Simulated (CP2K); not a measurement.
# AlPNH5 (SMILES N[PH][AlH2]): MNDOD

What is the vertical ionisation energy of AlPNH5 at MNDOD? 

The calculation is run with CP2K 2026.2.

5 further runs of the same task are left out: 1 that didn't finish, 4 set aside as unsound or not needed.

## Step 1: The structure to begin with

The species is AlPNH5 (8 atoms), meant as a singlet with charge 0. SMILES: `N[PH][AlH2]`. Geometry: a GFN2-xTB relaxation, a rough one for these elements and not checked as a minimum. This is one conformer, not always the lowest.

Bond lengths: N1–P2 1.728 Å, P2–Al3 2.339 Å, N1–H4 1.013 Å, N1–H5 1.011 Å, P2–H6 1.436 Å, Al3–H7 1.558 Å, Al3–H8 1.549 Å. Angles: N1–P2–Al3 102.4°, N1–P2–H6 102.4°, Al3–P2–H6 84.4°, P2–N1–H4 112.2°, P2–N1–H5 117.0°, P2–Al3–H7 118.3°, P2–Al3–H8 129.2°, H4–N1–H5 109.3°, H7–Al3–H8 112.4°.

## Step 2: A single-point energy at MNDOD

Input file mol.inp:

```
&GLOBAL
    PROJECT mol
    RUN_TYPE ENERGY
    PRINT_LEVEL MEDIUM
&END GLOBAL
&FORCE_EVAL
    METHOD QUICKSTEP
    &DFT
        &QS
            METHOD MNDOD
            EPS_DEFAULT 1.0E-10
            &SE
                &COULOMB
                    CUTOFF [angstrom] 50
                    RC_RANGE [angstrom] 0
                &END COULOMB
                &EXCHANGE
                    CUTOFF [angstrom] 50
                    RC_RANGE [angstrom] 0
                &END EXCHANGE
            &END SE
        &END QS
        # isolated system
        &POISSON
            PERIODIC NONE
            POISSON_SOLVER ANALYTIC
        &END POISSON
        &SCF
            SCF_GUESS ATOMIC
            EPS_SCF 1.0E-07
            MAX_SCF 150
            ADDED_MOS 2
            &DIAGONALIZATION
                ALGORITHM STANDARD
            &END DIAGONALIZATION
            &MIXING
                METHOD DIRECT_P_MIXING
                ALPHA 0.4
            &END MIXING
        &END SCF
        &PRINT
            &MOMENTS
                PERIODIC F
                REFERENCE COM
                MAX_MOMENT 1
            &END MOMENTS
            &MO ON
                ENERGIES T
                OCCUPATION_NUMBERS T
                NDIGITS 6
                &EACH
                    QS_SCF 0
                &END EACH
                ADD_LAST NUMERIC
            &END MO
            &HIRSHFELD OFF
            &END HIRSHFELD
        &END PRINT
    &END DFT
    &SUBSYS
        &CELL
            ABC 16.7 16 14.3
            PERIODIC NONE
        &END CELL
        &COORD
            N     -1.358210     0.505770    -0.767840
            P     -0.718350     0.386660     0.832880
            Al     1.082610    -1.078030     0.544400
            H     -2.180550     1.095740    -0.807510
            H     -0.715710     0.779460    -1.499140
            H      0.292840     1.406550     0.836270
            H      2.524990    -0.488750     0.562100
            H      1.072380    -2.607400     0.298830
        &END COORD
        &TOPOLOGY
            &CENTER_COORDINATES
            &END CENTER_COORDINATES
        &END TOPOLOGY
    &END SUBSYS
&END FORCE_EVAL
```

Command:

```sh
OMP_NUM_THREADS=1 cp2k.psmp mol.inp > mol.out
```

Standard output:

```text
CP2K| version string:                                       CP2K version 2026.2
[...]
 GLOBAL| Method name                                                        CP2K
[...]
 GLOBAL| Run type                                                         ENERGY
[...]
                             - Atoms:                                          8
[...]
                             - Spherical basis functions:                     27
[...]
 Number of electrons:                                                         18
[...]
     1 P_Mix/Diag. 0.40E+00    0.0     0.73278345       -12.5672742182 -1.26E+01
[...]
    18 DIIS/Diag.  0.53E-07    0.0     0.00000010       -16.9572079371 -1.39E-13
  *** SCF run converged in    18 steps ***
  Core-core repulsion energy [eV]:                            759.51547777026030
  Core Hamiltonian energy [eV]:                              -720.39935921309495
  Two-electron integral energy [eV]:                        -1001.09042574065427
  Electronic energy [eV]:                                   -1220.94457208342192
  Total energy [eV]:                                         -461.42909431316178
  Atomic reference energy [eV]:                               461.87895043179276
  Heat of formation [kcal/mol]:                                10.37392936308715
[...]
 SE_DIPOLE| Moment [Debye]          0.96797860      -1.66211538       0.75107566
 SE_DIPOLE| Derivative [a.u.]       0.00000000       0.00000000       0.00000000
 ENERGY| Total FORCE_EVAL ( QS ) energy [hartree]            -16.957207937147427
[...]
```

Wall time 0.4 s (1 thread of Arm Neoverse N1, shared host); peak memory 0.14 GiB.

## Step 3: The doublet cation at the same level

Input file job.inp:

```
&GLOBAL
   PROJECT job
   RUN_TYPE ENERGY
   PRINT_LEVEL MEDIUM
&END GLOBAL

&FORCE_EVAL
   METHOD QUICKSTEP
   &DFT
      CHARGE 1
      MULTIPLICITY 2
      UNRESTRICTED_KOHN_SHAM T
      &QS
         METHOD MNDOD
         EPS_DEFAULT 1.0E-10
         &SE
            &COULOMB
               CUTOFF [angstrom] 50
               RC_RANGE [angstrom] 0
            &END COULOMB
            &EXCHANGE
               CUTOFF [angstrom] 50
               RC_RANGE [angstrom] 0
            &END EXCHANGE
         &END SE
      &END QS
      &POISSON
         PERIODIC NONE
         POISSON_SOLVER ANALYTIC
      &END POISSON
      &SCF
         SCF_GUESS ATOMIC
         EPS_SCF 1.0E-07
         MAX_SCF 50
         &OT
            MINIMIZER DIIS
            PRECONDITIONER FULL_SINGLE_INVERSE
         &END OT
         &OUTER_SCF
            EPS_SCF 1.0E-07
            MAX_SCF 8
         &END OUTER_SCF
      &END SCF
      &PRINT
         &MOMENTS
            PERIODIC F
            REFERENCE COM
            MAX_MOMENT 1
         &END MOMENTS
         &MO_CUBES
            NLUMO 3
            NHOMO -1
            WRITE_CUBE F
         &END MO_CUBES
         &HIRSHFELD OFF
         &END HIRSHFELD
      &END PRINT
   &END DFT
   &SUBSYS
      &CELL
         ABC 16.7 16 14.3
         PERIODIC NONE
      &END CELL
      &COORD
         N     -1.358210     0.505770    -0.767840
         P     -0.718350     0.386660     0.832880
         Al     1.082610    -1.078030     0.544400
         H     -2.180550     1.095740    -0.807510
         H     -0.715710     0.779460    -1.499140
         H      0.292840     1.406550     0.836270
         H      2.524990    -0.488750     0.562100
         H      1.072380    -2.607400     0.298830
      &END COORD
      &TOPOLOGY
         &CENTER_COORDINATES
         &END CENTER_COORDINATES
      &END TOPOLOGY
   &END SUBSYS
&END FORCE_EVAL
```

Command:

```sh
OMP_NUM_THREADS=1 cp2k.psmp -i job.inp > job.out 2>&1
```

Standard output:

```text
CP2K| version string:                                       CP2K version 2026.2
[...]
 GLOBAL| Method name                                                        CP2K
[...]
 GLOBAL| Run type                                                         ENERGY
[...]
                             - Atoms:                                          8
[...]
                             - Spherical basis functions:                     27
[...]
 Number of electrons:                                                          9
[...]
     1 OT DIIS     0.80E-01    0.0     0.16647390       -13.2066309931 -1.32E+01
[...]
    28 OT DIIS     0.80E-01    0.0     0.00000009       -16.6318904550 -1.49E-11
  *** SCF run converged in    28 steps ***
  Core-core repulsion energy [eV]:                            759.51547777026030
  Core Hamiltonian energy [eV]:                              -691.32335490914556
  Two-electron integral energy [eV]:                        -1041.53775658692894
  Electronic energy [eV]:                                   -1212.09223320261003
  Total energy [eV]:                                         -452.57675543234973
  Atomic reference energy [eV]:                               461.87895043179276
  Heat of formation [kcal/mol]:                               214.51372972219150
[...]
 SE_DIPOLE| Moment [Debye]          2.20998315      -2.73643619      -0.88665789
 SE_DIPOLE| Derivative [a.u.]       0.00000000       0.00000000       0.00000000
 *** WARNING in qs_scf_post_se.F:140 :: Printing of MO cube files not ***
 *** implemented for Semi-Empirical method.                           ***
 ENERGY| Total FORCE_EVAL ( QS ) energy [hartree]            -16.631890455042260
[...]
```

It took 1.9 s on 1 thread of Arm Neoverse N1, shared host; peak memory 0.14 GiB.

## Step 4: Results

At MNDOD:

| quantity | value |
| --- | --- |
| singlet AlPNH5: total energy | -16.95721 Eh |
| singlet AlPNH5: dipole moment | 2.06 D |
| singlet AlPNH5: HOMO energy | -9.22 eV |
| singlet AlPNH5: LUMO energy | -0.29 eV |
| singlet AlPNH5: HOMO–LUMO gap | 8.93 eV |
| singlet AlPNH5: heat of formation | 10.4 kcal/mol |
| doublet cation: total energy | -16.63189 Eh |
| doublet cation: heat of formation | 214.5 kcal/mol |
| vertical ionisation energy (to the doublet cation) | 8.852 eV |

The vertical ionisation energy comes to 8.85 eV (854 kJ/mol).
